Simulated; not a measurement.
Born–Oppenheimer molecular dynamics of BFH5P (8 atoms, charge 0, multiplicity 1). It starts at the highest image of a converged band, a first-order saddle point between two minima.

Level of theory: RKS PBE-D4/def2-SVP.

| Item | Value |
| --- | --- |
| ensemble | NVE (velocity Verlet) |
| time step | 0.5 fs |
| steps asked | 200 |
| starting velocities drawn for | 100 K |
| seed | 3411 |

First frame:

```xyz
8
Properties=species:S:1:pos:R:3
B 0.173 -0.287 0.217
H -0.388 0.361 1.210
H 1.320 0.110 0.299
F -0.558 -0.207 -0.933
P 0.569 -2.301 0.881
H -0.760 -2.854 0.748
H 0.825 -2.477 -0.523
H -0.398 -0.766 1.278
```

(1) What does the run give?

(2) What happens to the structure?

(3) How do temperature and energy run in time?

## Answers

(1) The run went to its last step.

| Quantity | Value |
| --- | --- |
| steps done | 200 |
| time covered | 100 fs |
| mean temperature over the second half | 862 K |
| spread of the potential energy over the second half | 3.2 meV per atom |
| mean potential energy of the second half above the start | -73.9 meV per atom |

The conserved energy stayed within 0.036 meV per atom of its start (net change -0.023 meV per atom), so the integration is sound. The kinetic energy rose, since the run started high on the potential surface and went downhill. It ends in pieces (BFH2 + H3P), so much of that is their flight and rotation, not heat. A run of 0.1 ps of so small a system gives no equilibrium averages. The orbitals stay closed-shell, which can raise the energy where a bond breaks towards radicals; this wasn't checked here.

(2) Between its relaxed ends the band would form B1–P5, H2–H8 and break B1–H2, P5–H8. These pairs go: B1–P5 2.16 → 4.61 Å, H2–H8 1.13 → 5.02 Å, B1–H2 1.31 → 1.20 Å, P5–H8 1.86 → 1.46 Å. In the last frame they stand as before the step (other bonds may differ from the relaxed reactants and products). Also parted: B1–H8 1.30 → 4.61 Å. It ends as BFH2 + H3P. Pairs count as bonded within 1.25 times the sum of covalent radii (0.12 Å more for H–H). This is one draw of velocities; another would differ in detail.

(3) 
```
time (fs)  T (K)  potential energy less start (eV)  conserved less start (meV/atom)
        0    100                             0.000                             0.00
        5     70                             0.023                             0.01
       10     64                             0.028                             0.03
       15    190                            -0.070                             0.01
       20    339                            -0.186                             0.00
       25    519                            -0.325                            -0.02
       30    571                            -0.365                             0.02
       35    680                            -0.450                            -0.03
       40    706                            -0.470                            -0.01
       45    729                            -0.488                             0.02
       50    811                            -0.552                            -0.03
       55    823                            -0.561                            -0.02
       60    823                            -0.561                             0.03
       65    888                            -0.612                            -0.02
       70    903                            -0.623                            -0.03
       75    850                            -0.581                             0.03
       80    887                            -0.610                             0.00
       85    908                            -0.627                            -0.03
       90    845                            -0.578                             0.02
       95    859                            -0.589                             0.01
      100    882                            -0.606                            -0.02
```

Run time: 2.5 min on 1 thread of Intel(R) Xeon(R) 6975P-C (Granite Rapids), on a shared host, peak memory 0.14 GiB.
